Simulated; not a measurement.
Saddle point of CH3FO2, singlet (CH₂O₂ ([O][CH][OH]) + HF → CH₂O₂ ([O][CH][OH]) + HF; bonds formed: H1–F7, O5–H6; bonds broken: H1–O2, H6–F7), PBE0-D4/def2-TZVP structure:

H1  (-0.182, -1.055, -0.439)
O2  (0.569, -0.353, -0.928)
C3  (0.511, 0.678, -0.207)
H4  (1.150, 1.526, -0.465)
O5  (-0.244, 0.784, 0.797)
H6  (-0.778, -0.220, 0.827)
F7  (-1.025, -1.361, 0.415)
(Å)

Energies are electronic, without zero-point energy. Barriers and step energies count from the start structure reached by relaxing down the imaginary mode; all methods use the PBE0-D4 structures, on which another method's saddle can fall below an end. Program: an electronic-structure code. Basis: def2-TZVPP, with def2-QZVPP for the basis limit. Cores are frozen in the correlated methods. B3LYP uses VWN-RPA correlation. Extrapolation: Hartree–Fock as exp(−7.88 √X), correlation as X^−2.97.

```json
{"method": "SPW92", "barrier (kcal/mol)": "-0.66", "step energy (kcal/mol)": "0.00"}
{"method": "PBE-D4", "barrier (kcal/mol)": "5.43", "step energy (kcal/mol)": "0.00"}
{"method": "BLYP-D4", "barrier (kcal/mol)": "7.75", "step energy (kcal/mol)": "0.00"}
{"method": "r2SCAN-D4", "barrier (kcal/mol)": "6.42", "step energy (kcal/mol)": "0.00"}
{"method": "B97M-V", "barrier (kcal/mol)": "11.04", "step energy (kcal/mol)": "0.00"}
{"method": "PBE0-D4", "barrier (kcal/mol)": "7.81", "step energy (kcal/mol)": "0.00"}
{"method": "B3LYP-D4", "barrier (kcal/mol)": "9.24", "step energy (kcal/mol)": "0.00"}
{"method": "r2SCAN0-D4", "barrier (kcal/mol)": "?", "step energy (kcal/mol)": "0.00"}
{"method": "BHLYP-D4", "barrier (kcal/mol)": "12.08", "step energy (kcal/mol)": "0.00"}
{"method": "CAM-B3LYP-D4", "barrier (kcal/mol)": "?", "step energy (kcal/mol)": "0.00"}
{"method": "wB97X-V", "barrier (kcal/mol)": "9.32", "step energy (kcal/mol)": "0.00"}
{"method": "wB97M-V", "barrier (kcal/mol)": "9.85", "step energy (kcal/mol)": "0.00"}
{"method": "B2PLYP", "barrier (kcal/mol)": "9.75", "step energy (kcal/mol)": "0.00"}
{"method": "PBE-QIDH", "barrier (kcal/mol)": "?", "step energy (kcal/mol)": "0.00"}
{"method": "RPA on PBE", "barrier (kcal/mol)": "9.48", "step energy (kcal/mol)": "0.00"}
{"method": "HF", "barrier (kcal/mol)": "19.26", "step energy (kcal/mol)": "0.00"}
{"method": "MP2", "barrier (kcal/mol)": "9.63", "step energy (kcal/mol)": "0.00"}
{"method": "CCSD", "barrier (kcal/mol)": "12.10", "step energy (kcal/mol)": "0.00"}
{"method": "CCSD(T)", "barrier (kcal/mol)": "10.47", "step energy (kcal/mol)": "0.00"}
```

(1) Fill in the withheld barriers. (To be estimated.)

The T1 diagnostic stays at or below 0.017.

## Answers

(1) Computed: r2SCAN0-D4 8.32; CAM-B3LYP-D4 8.59; PBE-QIDH 9.30 kcal/mol. Each is the energy of the saddle less that of the start structure, by the same method.

For comparison, the barrier by CCSD(T) at an estimated basis limit (MP2 extrapolated from triple and quadruple zeta, plus CCSD(T) − MP2 in triple zeta) is 10.79 kcal/mol.

Labels in which every atom is bracketed show which atoms are joined, not bond orders.

For scale, one of the runs: CCSD(T)/def2-TZVPP, 166 basis functions, launched by `dft run in.yaml --threads 2 --pin off --events-out ev --progress --plain --max-ram 4352MiB`. The run took 49 s on 2 CPU threads of an Arm Neoverse V1 (shared host), with 1.5 GiB of host memory at its peak.
